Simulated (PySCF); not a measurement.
# H2O: NMR shifts at several levels of theory, part 2 of 2

PySCF 2.14.0. Atoms count from 0. Earlier steps stand in the parts before.

## (8) Shielding tensors: LC-wPBE/IGLO-III

Job settings and geometry (Å):

```
{"job": {"kind": "nmr", "xc": "LC-wPBE", "basis": "IGLO-III", "pop": false}, "charge": 0, "multiplicity": 1}
O      0.004291     0.378521    -0.002555
H     -0.768585    -0.189524    -0.011120
H      0.775774    -0.191535     0.001121
```

Method: GIAO LC-wPBE/IGLO-III NMR shielding, non-relativistic, gas phase.

Output:

```text
coarse grid: 2328 points
cycle   1  E = -76.3607571227  dE = -8.418e-02  |g| = 6.222e-01  |ddm| = 7.998e-01
cycle   2  E = -76.3631571176  dE = -2.400e-03  |g| = 6.577e-01  |ddm| = 4.478e-01
cycle   3  E = -76.4285056387  dE = -6.535e-02  |g| = 2.966e-02  |ddm| = 1.971e-01
cycle   4  E = -76.4286241467  dE = -1.185e-04  |g| = 5.818e-03  |ddm| = 1.667e-02
cycle   5  E = -76.4286355903  dE = -1.144e-05  |g| = 8.536e-04  |ddm| = 8.158e-03
cycle   6  E = -76.4286350025  dE =  5.878e-07  |g| = 1.084e-04  |ddm| = 2.231e-03
final grid: 21952 points
cycle   7  E = -76.4271366664  dE = -4.317e-05  |g| = 2.086e-03  |ddm| = 1.386e-02
cycle   8  E = -76.4271370943  dE = -4.279e-07  |g| = 8.948e-04  |ddm| = 1.260e-03
cycle   9  E = -76.4271371713  dE = -7.709e-08  |g| = 5.845e-04  |ddm| = 4.250e-04
cycle  10  E = -76.4271372240  dE = -5.265e-08  |g| = 3.908e-05  |ddm| = 1.881e-04
cycle  11  E = -76.4271372248  dE = -8.022e-10  |g| = 7.106e-06  |ddm| = 4.725e-05
converged SCF energy = -76.4271372248

GIAO shielding tensors (ppm)
atom      isotropic    diamagn.    paramagn.     s11        s22        s33       span
  0 O      332.992     383.689     -50.697    305.805    324.672    368.498     62.694
  1 H       31.105      30.188       0.917     23.889     25.265     44.161     20.272
  2 H       31.104      30.186       0.918     23.888     25.265     44.159     20.270
```

Run time: 0.6 s. Hardware: 1 thread, shared host.

In short: δ O0 0.0, H1 0.81 ppm (means over like atoms).

## (9) Shielding tensors: HSE06/IGLO-III

Job settings and geometry (Å):

```
{"job": {"kind": "nmr", "xc": "HSE06", "basis": "IGLO-III", "pop": false}, "charge": 0, "multiplicity": 1}
O      0.004291     0.378521    -0.002555
H     -0.768585    -0.189524    -0.011120
H      0.775774    -0.191535     0.001121
```

With the program's defaults for keys left out, this is: GIAO HSE06/IGLO-III NMR shielding, non-relativistic, gas phase.

Output:

```text
coarse grid: 2328 points
cycle   1  E = -76.3079674996  dE =  1.089e-02  |g| = 6.907e-01  |ddm| = 8.011e-01
cycle   2  E = -76.1634009045  dE =  1.446e-01  |g| = 1.129e+00  |ddm| = 7.235e-01
cycle   3  E = -76.3917570542  dE = -2.284e-01  |g| = 3.130e-02  |ddm| = 4.705e-01
cycle   4  E = -76.3919360057  dE = -1.790e-04  |g| = 6.551e-03  |ddm| = 1.526e-02
cycle   5  E = -76.3919421173  dE = -6.112e-06  |g| = 8.793e-04  |ddm| = 2.076e-03
final grid: 21952 points
cycle   6  E = -76.3904486322  dE = -3.521e-05  |g| = 1.605e-03  |ddm| = 1.747e-02
cycle   7  E = -76.3904485964  dE =  3.575e-08  |g| = 1.327e-03  |ddm| = 8.870e-04
cycle   8  E = -76.3904488442  dE = -2.478e-07  |g| = 6.022e-04  |ddm| = 6.561e-04
cycle   9  E = -76.3904488925  dE = -4.830e-08  |g| = 2.549e-05  |ddm| = 2.071e-04
cycle  10  E = -76.3904488926  dE = -8.907e-11  |g| = 4.150e-06  |ddm| = 1.008e-05
converged SCF energy = -76.3904488926

GIAO shielding tensors (ppm)
atom      isotropic    diamagn.    paramagn.     s11        s22        s33       span
  0 O      328.139     384.424     -56.285    300.086    321.646    362.685     62.599
  1 H       31.192      30.193       0.999     24.037     25.461     44.079     20.042
  2 H       31.191      30.190       1.001     24.036     25.461     44.077     20.041
```

Wall time 0.7 s (1 thread, shared host).

In short: δ O0 0.0, H1 0.65 ppm (means over like atoms).

## (10) Shielding tensors: revPBE/IGLO-III

Job settings and geometry (Å):

```
{"job": {"kind": "nmr", "xc": "revPBE", "basis": "IGLO-III", "pop": false}, "charge": 0, "multiplicity": 1}
O      0.004291     0.378521    -0.002555
H     -0.768585    -0.189524    -0.011120
H      0.775774    -0.191535     0.001121
```

Level: GIAO revPBE/IGLO-III NMR shielding, non-relativistic, gas phase.

Output:

```text
coarse grid: 2328 points
cycle   1  E = -76.3364289120  dE =  5.815e-02  |g| = 7.759e-01  |ddm| = 8.065e-01
cycle   2  E = -75.9469273668  dE =  3.895e-01  |g| = 1.611e+00  |ddm| = 1.047e+00
cycle   3  E = -76.4426020031  dE = -4.957e-01  |g| = 4.889e-02  |ddm| = 7.914e-01
cycle   4  E = -76.4430989237  dE = -4.969e-04  |g| = 1.012e-02  |ddm| = 2.685e-02
cycle   5  E = -76.4431144035  dE = -1.548e-05  |g| = 1.876e-03  |ddm| = 3.411e-03
cycle   6  E = -76.4431150765  dE = -6.729e-07  |g| = 1.151e-04  |ddm| = 9.566e-04
final grid: 21952 points
cycle   7  E = -76.4437948190  dE = -5.804e-05  |g| = 3.480e-03  |ddm| = 1.909e-02
cycle   8  E = -76.4437924521  dE =  2.367e-06  |g| = 4.776e-03  |ddm| = 2.906e-03
cycle   9  E = -76.4437959175  dE = -3.465e-06  |g| = 1.089e-03  |ddm| = 2.080e-03
cycle  10  E = -76.4437961242  dE = -2.067e-07  |g| = 2.225e-05  |ddm| = 4.067e-04
cycle  11  E = -76.4437961243  dE = -6.227e-11  |g| = 4.133e-06  |ddm| = 9.369e-06
converged SCF energy = -76.4437961243

GIAO shielding tensors (ppm)
atom      isotropic    diamagn.    paramagn.     s11        s22        s33       span
  0 O      326.448     384.572     -58.124    296.899    323.269    359.177     62.278
  1 H       31.591      30.417       1.174     24.594     26.097     44.082     19.488
  2 H       31.590      30.414       1.176     24.593     26.097     44.080     19.487
```

Wall time 0.5 s (1 thread, shared host).

This run: δ O0 0.0, H1 0.31 ppm (means over like atoms).

## (11) Shielding tensors: OLYP/IGLO-III

Job settings and geometry (Å):

```
{"job": {"kind": "nmr", "xc": "OLYP", "basis": "IGLO-III", "pop": false}, "charge": 0, "multiplicity": 1}
O      0.004291     0.378521    -0.002555
H     -0.768585    -0.189524    -0.011120
H      0.775774    -0.191535     0.001121
```

With the program's defaults for keys left out, this is: GIAO OLYP/IGLO-III NMR shielding, non-relativistic, gas phase.

Output:

```text
coarse grid: 2328 points
cycle   1  E = -76.3326721941  dE =  5.730e-02  |g| = 7.786e-01  |ddm| = 8.054e-01
cycle   2  E = -75.9051233258  dE =  4.275e-01  |g| = 1.648e+00  |ddm| = 1.144e+00
cycle   3  E = -76.4416178506  dE = -5.365e-01  |g| = 4.400e-02  |ddm| = 8.859e-01
cycle   4  E = -76.4420034752  dE = -3.856e-04  |g| = 1.006e-02  |ddm| = 3.339e-02
cycle   5  E = -76.4420188167  dE = -1.534e-05  |g| = 1.896e-03  |ddm| = 4.242e-03
cycle   6  E = -76.4420194642  dE = -6.475e-07  |g| = 1.618e-04  |ddm| = 8.950e-04
final grid: 21952 points
cycle   7  E = -76.4456349966  dE = -7.377e-05  |g| = 6.658e-03  |ddm| = 2.305e-02
cycle   8  E = -76.4456197956  dE =  1.520e-05  |g| = 1.117e-02  |ddm| = 6.719e-03
cycle   9  E = -76.4456405784  dE = -2.078e-05  |g| = 1.038e-03  |ddm| = 4.716e-03
cycle  10  E = -76.4456407744  dE = -1.960e-07  |g| = 3.420e-05  |ddm| = 4.121e-04
cycle  11  E = -76.4456407747  dE = -2.789e-10  |g| = 9.426e-06  |ddm| = 2.253e-05
converged SCF energy = -76.4456407747

GIAO shielding tensors (ppm)
atom      isotropic    diamagn.    paramagn.     s11        s22        s33       span
  0 O      327.549     384.262     -56.713    298.210    325.881    358.556     60.346
  1 H       31.475      30.274       1.201     24.448     25.936     44.039     19.591
  2 H       31.473      30.271       1.203     24.448     25.935     44.037     19.590
```

Run time: 0.5 s. Hardware: 1 thread, shared host.

In short: δ O0 0.0, H1 0.43 ppm (means over like atoms).

## (12) Shielding tensors: HCTH407/IGLO-III

Job settings and geometry (Å):

```
{"job": {"kind": "nmr", "xc": "HCTH407", "basis": "IGLO-III", "pop": false}, "charge": 0, "multiplicity": 1}
O      0.004291     0.378521    -0.002555
H     -0.768585    -0.189524    -0.011120
H      0.775774    -0.191535     0.001121
```

With the program's defaults for keys left out, this is: GIAO HCTH407/IGLO-III NMR shielding, non-relativistic, gas phase.

Output:

```text
coarse grid: 2328 points
cycle   1  E = -76.3382953393  dE =  6.241e-02  |g| = 8.120e-01  |ddm| = 8.108e-01
cycle   2  E = -75.9101689989  dE =  4.281e-01  |g| = 1.670e+00  |ddm| = 1.117e+00
cycle   3  E = -76.4558070664  dE = -5.456e-01  |g| = 4.760e-02  |ddm| = 8.543e-01
cycle   4  E = -76.4563113319  dE = -5.043e-04  |g| = 1.079e-02  |ddm| = 3.869e-02
cycle   5  E = -76.4563291598  dE = -1.783e-05  |g| = 2.133e-03  |ddm| = 4.981e-03
cycle   6  E = -76.4563299752  dE = -8.153e-07  |g| = 3.168e-04  |ddm| = 1.171e-03
final grid: 21952 points
cycle   7  E = -76.4595766066  dE = -7.411e-05  |g| = 2.819e-03  |ddm| = 2.958e-02
cycle   8  E = -76.4595759491  dE =  6.575e-07  |g| = 2.740e-03  |ddm| = 1.468e-03
cycle   9  E = -76.4595769246  dE = -9.756e-07  |g| = 1.409e-03  |ddm| = 1.543e-03
cycle  10  E = -76.4595772526  dE = -3.280e-07  |g| = 2.514e-05  |ddm| = 5.712e-04
cycle  11  E = -76.4595772528  dE = -1.389e-10  |g| = 4.027e-06  |ddm| = 1.907e-05
converged SCF energy = -76.4595772528

GIAO shielding tensors (ppm)
atom      isotropic    diamagn.    paramagn.     s11        s22        s33       span
  0 O      326.754     383.756     -57.002    297.400    323.297    359.566     62.165
  1 H       31.354      30.243       1.111     24.309     25.792     43.960     19.652
  2 H       31.352      30.240       1.112     24.308     25.792     43.958     19.650
```

Run time: 0.5 s. Hardware: 1 thread, shared host.

This run: δ O0 0.0, H1 0.47 ppm (means over like atoms).

## (13) NMR shieldings: wB97X/IGLO-III

Job settings and geometry (Å):

```
{"job": {"kind": "nmr", "xc": "wB97X", "basis": "IGLO-III", "pop": false}, "charge": 0, "multiplicity": 1}
O      0.004291     0.378521    -0.002555
H     -0.768585    -0.189524    -0.011120
H      0.775774    -0.191535     0.001121
```

Method: GIAO wB97X/IGLO-III NMR shielding, non-relativistic, gas phase.

Output:

```text
coarse grid: 2328 points
cycle   1  E = -76.3787023184  dE = -7.607e-02  |g| = 6.163e-01  |ddm| = 8.067e-01
cycle   2  E = -76.3785772452  dE =  1.251e-04  |g| = 6.626e-01  |ddm| = 4.461e-01
cycle   3  E = -76.4463385980  dE = -6.776e-02  |g| = 2.785e-02  |ddm| = 1.942e-01
cycle   4  E = -76.4464565496  dE = -1.180e-04  |g| = 6.236e-03  |ddm| = 1.997e-02
cycle   5  E = -76.4464674836  dE = -1.093e-05  |g| = 9.468e-04  |ddm| = 1.040e-02
cycle   6  E = -76.4464678905  dE = -4.070e-07  |g| = 1.223e-04  |ddm| = 2.423e-03
final grid: 21952 points
cycle   7  E = -76.4455706316  dE = -2.750e-05  |g| = 4.325e-03  |ddm| = 1.120e-02
cycle   8  E = -76.4455707210  dE = -8.942e-08  |g| = 4.515e-03  |ddm| = 2.846e-03
cycle   9  E = -76.4455737105  dE = -2.989e-06  |g| = 1.734e-04  |ddm| = 1.254e-03
cycle  10  E = -76.4455737284  dE = -1.798e-08  |g| = 4.631e-05  |ddm| = 2.023e-04
cycle  11  E = -76.4455737299  dE = -1.463e-09  |g| = 8.761e-06  |ddm| = 7.815e-05
cycle  12  E = -76.4455737299  dE = -4.806e-11  |g| = 1.632e-06  |ddm| = 1.743e-05
converged SCF energy = -76.4455737299

GIAO shielding tensors (ppm)
atom      isotropic    diamagn.    paramagn.     s11        s22        s33       span
  0 O      329.887     383.995     -54.107    302.149    322.215    365.299     63.150
  1 H       31.211      30.260       0.951     24.049     25.466     44.120     20.071
  2 H       31.210      30.258       0.953     24.048     25.465     44.118     20.070
```

Run time: 0.5 s. Hardware: 1 thread, shared host.

This run: δ O0 0.0, H1 0.74 ppm (means over like atoms).

## (14) Side by side: NMR shifts

Isotropic shieldings (ppm), means over like atoms, with basis size and wall time:

```tsv
run	H1	O0	functions	time
mPW1PW91/IGLO-III	31.21	327.8	55	0.5 s
WP04/IGLO-III	31.31	316.6	55	0.4 s
B97-2/IGLO-III	31.28	326.8	55	0.5 s
BHandHLYP/IGLO-III	30.98	327.3	55	0.4 s
CAM-B3LYP/IGLO-III	31.09	330.0	55	0.5 s
wB97X-D/IGLO-III	31.23	327.8	55	0.5 s
LC-wPBE/IGLO-III	31.10	333.0	55	0.6 s
HSE06/IGLO-III	31.19	328.1	55	0.7 s
revPBE/IGLO-III	31.59	326.4	55	0.5 s
OLYP/IGLO-III	31.47	327.5	55	0.5 s
HCTH407/IGLO-III	31.35	326.8	55	0.5 s
wB97X/IGLO-III	31.21	329.9	55	0.5 s
```

## (15) Outcome

This closing draws on all 2 parts.

| quantity | value |
| --- | --- |
| ¹H shifts against TMS (mPW1PW91/IGLO-III, means over atoms taken as alike) | 0.68 ppm |
| shieldings of O (mPW1PW91/IGLO-III) | O0 327.8 ppm |
| range of the shielding of O0 | 316.6 to 333.0 ppm |

In words: Single values in the summary come from the first run of each kind that ended normally (mPW1PW91/IGLO-III), which need not be the best level. At mPW1PW91/IGLO-III: The largest span, 63 ppm, is at O0, where the paramagnetic term is -57 ppm. In ppm, O0 moves most: its shielding spreads over 16.4 ppm, from 316.6 (WP04/IGLO-III) to 333.0 (LC-wPBE/IGLO-III).
